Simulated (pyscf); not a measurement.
GeH₂ (SMILES [GeH2]) [singlet] + H₂O (SMILES O) -> HO–GeH: (SMILES [OH][GeH]) [singlet] + H₂ (SMILES [H][H]), a four-centre exchange (singlet surface; Ge–H, H–O broken, Ge–O, H–H formed). PySCF, gas phase, ωB97X-D3(BJ)/def2-SVP geometries. Energies in kcal/mol from the separated reactants.

Small-basis levels: PySCF, no dispersion term, spherical d functions. AM1 to PM7: differences of heats of formation from MOPAC, which are fitted to 298 K values and so differ in kind from electronic energies by zero-point and thermal terms. Cost: rough CPU time at the saddle relative to B3LYP/6-31G*+LANL2DZ, from one job on a shared machine.

| level | barrier | reaction energy | cost |
|---|---|---|---|
| SVWN5/6-31G*+LANL2DZ | -8.3 | -23.5 | 0.7 |
| B3LYP/3-21G | -12.1 | -41.0 | 1 |
| M06-2X/6-31G*+LANL2DZ | 7.6 | -23.0 | 3 |
| PBE/def2-SVP | -3.9 | -20.3 | 3 |
| B3LYP/def2-SVP | 4.1 | -18.4 | 2 |
| PM6 | (withheld) | -55.5 | – |
| PM7 | -30.2 | -71.7 | – |
| ωB97M-D3(BJ)/def2-TZVP | (withheld) | -17.1 | – |

Fill in the missing entries.


- PM6, barrier: -6.9
- ωB97M-D3(BJ)/def2-TZVP, barrier: 8.4

Against the last row the barrier runs from -38.5 (PM7) to -0.7 kcal/mol (M06-2X/6-31G*+LANL2DZ). At SVWN5/6-31G*+LANL2DZ, B3LYP/3-21G, PBE/def2-SVP, PM6, PM7 this geometry lies under one side, so the entry may be no barrier of that level: it is a single point on another level's saddle. ωB97M-D3(BJ)/def2-TZVP has limits of its own. On the reactant side the descent ends in an adduct with a Ge–O contact, 16.6 kcal/mol under the separated species and 23.9 kcal/mol under the saddle at ωB97X-D3(BJ)/def2-TZVP. What is counted as formed (Ge–O) is already present as a longer contact in the reactant adduct; forming that adduct is a step of its own. At the saddle there is also a short Ge–H contact that neither side keeps. One saddle was located; it need not be the lowest between these sides. In the def2 sets elements up to Kr have no core potential.
